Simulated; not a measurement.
A run for the program: R-CCSD(T)/aug-cc-pV(D+d)Z on NH3 (SMILES N) with ghost functions, monomers drawn apart or pushed together. Files ending in .json are basis or fitting sets from the Basis Set Exchange.

Input:
```yaml
crystal:
  periodic: [false, false, false]
  atoms:
    - {symbol: N, position_ang: [0.43977806, -0.21666562, 0.10687710]}
    - {symbol: H, position_ang: [0.43347886, 0.73462224, -0.24371592]}
    - {symbol: H, position_ang: [1.25902548, -0.67880333, -0.27211663]}
    - {symbol: H, position_ang: [-0.37811970, -0.68783892, -0.26326018]}
basis:
  gaussian:
    orbitals: aug-cc-pV_D+d_Z.json
    ghost_atoms:
      - {symbol: O, position_ang: [0.49760306, -0.29011001, 3.64846866]}
      - {symbol: Si, position_ang: [-0.67203404, 0.38452036, 4.57092715]}
      - {symbol: H, position_ang: [0.41935536, -0.23422462, 2.66903501]}
      - {symbol: H, position_ang: [-0.81138327, 1.84762749, 4.33302862]}
      - {symbol: H, position_ang: [-0.30179870, 0.16669679, 5.98659975]}
      - {symbol: H, position_ang: [-2.00985189, -0.22210512, 4.32822162]}
magnetization: {spin_polarized: false}
correlation: {method: ccsd_t, electrons: outside_noble_gas}
scf: {lower_state_search: off}
```

The head of its log:

```
Functional definition: HF
[...]
these checks for a lower state are left out or cut short: stability, starts, cluster_reference, orbital_swaps, neighbouring_geometries, increment
integrals: 0.29 GiB planned
1114 factors; integrals over basis functions are off by at most 1.6e-3 eV
mean field: 0.23 GiB planned
mean field evaluation 1: about -1527.4444 eV, gradient 3.1e1 eV
mean field evaluation 2: about -1527.4442 eV, gradient 3.1e1 eV
mean field evaluation 4: about -1529.4216 eV, gradient 1.6e0 eV
mean field evaluation 8: about -1529.4331 eV, gradient 6.4e-4 eV
mean field -1529.43311299 eV, -56.2056302156 hartree, gradient 2.7e-6 eV, S^2 0.000000; 0 other end points of the search recorded, 0 dependent functions left out
1 core orbitals not correlated
reference -1529.43311299 eV, -56.2056302156 hartree; 4, 4 occupied and 136, 136 virtual orbitals, 1114 factors
```

Q: Give the final energy of this run.

A: -56.4260 hartree (reference determinant -56.2056, T1 diagnostic 0.010).
